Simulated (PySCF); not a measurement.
CH4, triplet, at the geometry of the source list (a higher spin typed on purpose: for a closed-shell molecule this is an excited state); PBE0/cc-pVDZ in PySCF.

A correct input:

Input for PySCF:
```python
from pyscf import gto, scf, dft

mol = gto.Mole()
mol.atom = '''
    C    -0.000000   -0.000000    0.000000
    H    -0.706400   -0.282000   -0.768700
    H     0.115100    1.075200    0.007000
    H    -0.364700   -0.329700    0.963100
    H     0.956000   -0.463500   -0.201400
'''
mol.basis = 'cc-pvdz'
mol.charge = 0
mol.spin = 2
mol.verbose = 4
mol.build()

mf = dft.UKS(mol)
mf.xc = 'pbe0'
mf.kernel()
```

It converges to -40.04404 Eh.

Edit:
```diff
 mf.xc = 'pbe0'
+mf.max_cycles = 200
+mf.conv_tol = 1e-2
 mf.kernel()
```

Problem. What does the program do after this edit?

Solution. mf.max_cycles is no attribute (max_cycle is), and conv_tol is loose. The run ends without an error, but with the wrong result: -40.04391 Eh against -40.04404 Eh for the correct input (0.079 kcal/mol).

Edit:
```diff
 mf = dft.UKS(mol)
-mf.xc = 'pbe0'
+mf.xc = 'pbbe0'
 mf.kernel()
```

Problem. What happens when this is run?

Solution. The functional is misspelt as pbbe0. The program stops before any SCF cycle: `KeyError: "LibXCFunctional: name 'PBBE0' not found."`.

Edit:
```diff
 mf.xc = 'pbe0'
+mf.grids.level = 0
 mf.kernel()
```

Problem. What happens when this is run?

Solution. grids.level = 0 is too coarse. The run ends without an error, but with the wrong result: -40.04423 Eh against -40.04404 Eh for the correct input (-0.122 kcal/mol). Signs: electrons on the grid 10.003 in place of 10.000.

Edit:
```diff
 mol.spin = 2
+mol.max_memory = 4
 mol.build()
```

Problem. What happens when this is run?

Solution. max_memory was typed in GB, but PySCF reads MB. The program accepts it and gives the same energy as the correct input, -40.04404 Eh, so here the slip does no harm.

Edit:
```diff
 mf.xc = 'pbe0'
-mf.kernel()
+mf.kernel
+print('E =', mf.e_tot)
```

Problem. What happens when this is run?

Solution. mf.kernel was named but not called. No SCF is run; the script ends without an error and prints an energy of 0.
